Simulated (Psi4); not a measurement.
# HF/3-21G run of NO+ (nitrosonium)

Aim: the energy change on altering one bond length of NO+ (nitrosonium) at HF/3-21G, from 2 runs. 

The results are computed with Psi4 1.11.

2 further runs of the same task are left out: 2 set aside as unsound or not needed.

### 1 Starting point

NO+ has 2 atoms, charge +1, and is taken as a singlet. As SMILES, `N#[O+]`. Geometry: the measured bond length.

Bond lengths: N1–O2 1.063 Å.

### 2 Energy and gradient at HF/3-21G

Contents of input.inp:

```
memory 1.6 GB

molecule {
  1 1
  N      0.000000     0.000000     0.000000
  O      0.000000     0.000000     1.063220
  symmetry c1
}

set {
  basis         3-21G
  puream        true
  e_convergence 1e-09
  d_convergence 1e-08
  scf_type      pk
}

energy_value, wavefunction = gradient('scf', return_wfn=True)
oeprop(wavefunction, 'QUADRUPOLE', 'MULLIKEN_CHARGES', 'DIPOLE', title='SCF')
print_variables()
```

Launch:

```sh
psi4 -n 1 input.inp input.out
```

input.out:

```text
[...]
  Running in c1 symmetry.
[...]
  Nuclear repulsion =   27.871864522413048
[...]
  Multiplicity = 1
[...]
  Nalpha       = 7
  Nbeta        = 7
[...]
    Number of basis functions: 18
[...]
   @RHF iter   1:  -128.08150411097802    6.30461e-02   2.10924e-02 DIIS/ADIIS
[...]
   @RHF iter   9:  -128.13680797577672   -1.84741e-12   4.62038e-09 DIIS
[...]
    Orbital Energies [Eh]
    ---------------------
    Doubly Occupied:
       1A    -21.161281     2A    -16.215336     3A     -2.227989
       4A     -1.349560     5A     -1.172062     6A     -1.172062
       7A     -1.145919
[...]
  @RHF Final Energy:  -128.13680797577672
   => Energetics <=
    Nuclear Repulsion Energy =             27.8718645224130483
    One-Electron Energy =                -223.1289275803426335
    Two-Electron Energy =                  67.1202550821528803
    Total Energy =                       -128.1368079757767191
[...]
  -Total Gradient:
     Atom            X                  Y                   Z
    ------   -----------------  -----------------  -----------------
       1        0.000000000000    -0.000000000000    -0.056647190678
       2       -0.000000000000     0.000000000000     0.056647190678
[...]
 Multipole Moments:
 ------------------------------------------------------------------------------------
     Multipole            Electronic (a.u.)      Nuclear  (a.u.)        Total (a.u.)
 ------------------------------------------------------------------------------------
 L = 1.  Multiply by 2.5417464519 to convert [e a0] to [Debye]
 Dipole X            :          0.0000000            0.0000000            0.0000000
 Dipole Y            :          0.0000000            0.0000000            0.0000000
 Dipole Z            :         -0.3680137            0.0040314           -0.3639823
 Magnitude           :                                                    0.3639823
 L = 2.  Multiply by 1.3450342976 to convert [e a0^2] to [Debye ang]
 Quadrupole XX       :         -6.0512372            0.0000000           -6.0512372
 Quadrupole XY       :         -0.0000000            0.0000000           -0.0000000
[...]
  Mulliken Charges: (a.u.)
   Center  Symbol    Alpha    Beta     Spin     Total
       1     N     3.04100  3.04100  0.00000  0.91800
       2     O     3.95900  3.95900  0.00000  0.08200
   Total alpha =  7.00000, Total beta =  7.00000, Total charge =  1.00000
  Variable Map:
  ----------------------------------------------------------------------------
  "CURRENT ENERGY"           =>    -128.136807975777
  "CURRENT REFERENCE ENERGY" =>    -128.136807975777
  "DD SOLVATION ENERGY"      =>       0.000000000000
  "HF KINETIC ENERGY"        =>     127.519558814923
[...]
```

Run time: 1.5 s. Hardware: 1 thread of Intel Xeon Platinum 8375C at 2.90GHz (Ice Lake), shared host; peak memory 0.18 GiB.

### 3 The distorted shape at the same level

Contents of no.json:

```json
{
 "schema_name": "qcschema_input",
 "schema_version": 1,
 "molecule": {
  "schema_name": "qcschema_molecule",
  "schema_version": 2,
  "symbols": ["N", "O"],
  "geometry": [0.0, 0.0, -0.30137352, 0.0, 0.0, 2.00919461],
  "molecular_charge": 1,
  "molecular_multiplicity": 1,
  "fix_symmetry": "c1",
  "fix_com": true,
  "fix_orientation": true
 },
 "driver": "gradient",
 "model": {
  "method": "scf",
  "basis": "3-21G"
 },
 "keywords": {
  "puream": true,
  "e_convergence": 1e-09,
  "d_convergence": 1e-08,
  "scf_type": "pk"
 }
}
```

Launch:

```sh
psi4 --qcschema no.json -n 1 --memory 1600MB
```

stdout:

```text
Psi4 1.11 release

gradient() will perform analytic gradient computation.

   => Loading Basis Set <=

    Name: 3-21G
    Role: ORBITAL
    Keyword: BASIS

         ---------------------------------------------------------
                                   SCF
                              RHF Reference
                        1 Threads,   1525 MiB Core
         ---------------------------------------------------------

  ==> Geometry <==

    Molecular point group: c1
    Full point group: C_inf_v

    Geometry (in Bohr), charge = 1, multiplicity = 1:

       Center              X                  Y                   Z               Mass
    ------------   -----------------  -----------------  -----------------  -----------------
         N            0.000000000000     0.000000000000    -0.301373520000    14.003074004430
         O            0.000000000000     0.000000000000     2.009194610000    15.994914619570

  Running in c1 symmetry.

  Rotational constants: A = ************  B =      0.91432  C =      0.91432 [cm^-1]
  Rotational constants: A = ************  B =  27410.54758  C =  27410.54758 [MHz]
  Nuclear repulsion =   24.236463436375711

  Charge       = 1
  Multiplicity = 1
  Electrons    = 14
  Nalpha       = 7
  Nbeta        = 7

  ==> Algorithm <==

  SCF Algorithm Type is PK.
  DIIS enabled.
  MOM disabled.
  Fractional occupation disabled.
  Guess Type is SAD.
  Energy threshold   = 1.00e-09
  Density threshold  = 1.00e-08
  Integral threshold = 1.00e-12

  ==> Primary Basis <==

  Basis Set: 3-21G
    Blend: 3-21G
    Number of shells: 10
    Number of basis functions: 18
    Number of Cartesian functions: 18
    Spherical Harmonics?: true
    Max angular momentum: 1

  ==> Integral Setup <==

  Using in-core PK algorithm.
   Calculation information:
      Number of atoms:                   2
      Number of AO shells:              10
      Number of primitives:             18
      Number of atomic orbitals:        18
      Number of basis functions:        18

      Integral cutoff                 1.00e-12
      Number of threads:                 1

  Performing in-core PK
  Using 29412 doubles for integral storage.
  We computed 1533 shell quartets total.
  Whereas there are 1540 unique shell quartets.

  ==> DiskJK: Disk-Based J/K Matrices <==

    J tasked:                  Yes
    K tasked:                  Yes
    wK tasked:                  No
    Memory [MiB]:             1144
    Schwarz Cutoff:          1E-12

  Minimum eigenvalue in the overlap matrix is 4.3726218346E-02.
  Reciprocal condition number of the overlap matrix is 1.5792595216E-02.
    Using symmetric orthogonalization.

  ==> Pre-Iterations <==

  SCF Guess: Superposition of Atomic Densities via on-the-fly atomic UHF (no occupation information).

   -------------------------
    Irrep   Nso     Nmo
   -------------------------
     A         18      18
   -------------------------
    Total      18      18
   -------------------------

  ==> Iterations <==

                        Total Energy        Delta E     RMS |[F,P]|

   @RHF iter SAD:  -127.61302796782466   -1.27613e+02   0.00000e+00
   @RHF iter   1:  -128.00045973216152   -3.87432e-01   2.27884e-02 ADIIS/DIIS
   @RHF iter   2:  -128.03808343866589   -3.76237e-02   1.66300e-02 ADIIS/DIIS
   @RHF iter   3:  -128.05772926904359   -1.96458e-02   1.08035e-02 ADIIS/DIIS
   @RHF iter   4:  -128.07036484564944   -1.26356e-02   5.32082e-04 ADIIS/DIIS
   @RHF iter   5:  -128.07042629835453   -6.14527e-05   1.16795e-04 ADIIS/DIIS
   @RHF iter   6:  -128.07043093301749   -4.63466e-06   5.94211e-05 DIIS
   @RHF iter   7:  -128.07043222082959   -1.28781e-06   6.55755e-06 DIIS
   @RHF iter   8:  -128.07043223163444   -1.08049e-08   5.55236e-07 DIIS
   @RHF iter   9:  -128.07043223169023   -5.57918e-11   4.95737e-08 DIIS
   @RHF iter  10:  -128.07043223169060   -3.69482e-13   2.22080e-09 DIIS
  Energy and wave function converged.

  ==> Post-Iterations <==

    Orbital Energies [Eh]
    ---------------------

    Doubly Occupied:

       1A    -21.158322     2A    -16.260443     3A     -2.052829
       4A     -1.377464     5A     -1.110168     6A     -1.080142
       7A     -1.080142

    Virtual:

       8A     -0.385876     9A     -0.385876    10A      0.069099
      11A      0.822662    12A      0.865882    13A      0.865882
      14A      1.327052    15A      1.327052    16A      1.367309
      17A      1.497660    18A      2.618645

    Final Occupation by Irrep:
              A
    DOCC [     7 ]
    NA   [     7 ]
    NB   [     7 ]

  @RHF Final Energy:  -128.07043223169060

   => Energetics <=

    Nuclear Repulsion Energy =             24.2364634363757112
    One-Electron Energy =                -216.3747713256133238
    Two-Electron Energy =                  64.0678756575470061
    Total Energy =                       -128.0704322316906030

Computation Completed

Properties will be evaluated at   0.000000,   0.000000,   0.000000 [a0]

Properties computed using the SCF density matrix

 Multipole Moments:

 ------------------------------------------------------------------------------------
     Multipole            Electronic (a.u.)      Nuclear  (a.u.)        Total (a.u.)
 ------------------------------------------------------------------------------------

 L = 1.  Multiply by 2.5417464519 to convert [e a0] to [Debye]
 Dipole X            :          0.0000000            0.0000000            0.0000000
 Dipole Y            :         -0.0000000            0.0000000           -0.0000000
 Dipole Z            :        -13.5709185           13.9639422            0.3930238
 Magnitude           :                                                    0.3930238

 ------------------------------------------------------------------------------------

	total time  =          0 seconds =       0.00 minutes

         ------------------------------------------------------------
                                   SCF GRAD
         ------------------------------------------------------------

  ==> Geometry <==

    Molecular point group: c1
    Full point group: C_inf_v

    Geometry (in Bohr), charge = 1, multiplicity = 1:

       Center              X                  Y                   Z               Mass
    ------------   -----------------  -----------------  -----------------  -----------------
         N            0.000000000000     0.000000000000    -0.301373520000    14.003074004430
         O            0.000000000000     0.000000000000     2.009194610000    15.994914619570

  Nuclear repulsion =   24.236463436375711

  ==> Basis Set <==

  Basis Set: 3-21G
    Blend: 3-21G
    Number of shells: 10
    Number of basis functions: 18
    Number of Cartesian functions: 18
    Spherical Harmonics?: true
    Max angular momentum: 1

  ==> DirectJKGrad: Integral-Direct SCF Gradients <==

    Gradient:                    1
    J tasked:                  Yes
    K tasked:                  Yes
    wK tasked:                  No
    Integrals threads:           1
    Schwarz Cutoff:          1E-12

  -Total Gradient:
     Atom            X                  Y                   Z
    ------   -----------------  -----------------  -----------------
       1        0.000000000000     0.000000000000    -0.317388190385
       2       -0.000000000000    -0.000000000000     0.317388190385

	total time  =          0 seconds =       0.00 minutes

    Psi4 run time: 0:00:00.50
```

The result, in JSON:

```text
{
 "driver": "gradient",
 "model": {
  "method": "scf",
  "basis": "3-21G"
 },
 "success": true,
 "return_result": [1.654370484303523e-16, 4.9975922282568556e-17, -0.31738819038471533, -1.6543704843034066e-16, -4.9975922282571613e-17, 0.31738819038469135],
 "properties": {
  "calcinfo_nbasis": 18,
  "calcinfo_nmo": 18,
  "calcinfo_nalpha": 7,
  "calcinfo_nbeta": 7,
  "calcinfo_natom": 2,
  "nuclear_repulsion_energy": 24.23646343637571,
  "return_energy": -128.0704322316906,
  "return_gradient": [1.654370484303523e-16, 4.9975922282568556e-17, -0.31738819038471533, -1.6543704843034066e-16, -4.9975922282571613e-17, 0.31738819038469135],
  "scf_one_electron_energy": -216.37477132561332,
  "scf_two_electron_energy": 64.067875657547,
  "scf_dipole_moment": [7.310343328856701e-16, -1.109509782828029e-15, 0.39302376407998807],
  "scf_total_energy": -128.0704322316906,
  "scf_total_gradient": [1.654370484303523e-16, 4.9975922282568556e-17, -0.31738819038471533, -1.6543704843034066e-16, -4.9975922282571613e-17, 0.31738819038469135],
  "scf_iterations": 10
 }
}
```

Run time: 1.5 s. Hardware: 1 thread of Intel Xeon Platinum 8375C at 2.90GHz (Ice Lake), shared host; peak memory 0.18 GiB.

### 4 Outcome

Level: HF/3-21G.

| quantity | value |
| --- | --- |
| first shape: total energy | -128.13681 Eh |
| first shape: HOMO energy | -31.18 eV |
| first shape: LUMO energy | -8.45 eV |
| first shape: HOMO–LUMO gap | 22.73 eV |
| first shape: largest force on an atom | 2.913 eV/Å |
| distorted shape: total energy | -128.07043 Eh |
| distorted shape: HOMO energy | -29.39 eV |
| distorted shape: LUMO energy | -10.50 eV |
| distorted shape: HOMO–LUMO gap | 18.89 eV |
| distorted shape: largest force on an atom | 16.321 eV/Å |
| energy change with the N1–O2 bond stretched from 1.063 to 1.223 Å | 1.806 eV |

**Reading.** With the N1–O2 bond stretched from 1.063 to 1.223 Å the energy rises by 1.81 eV (42 kcal/mol). The first shape isn't relaxed at this level, so the change isn't measured from a minimum. The largest force (first shape) is 2.91 eV/Å: the shape isn't a stationary point for this species at this level.
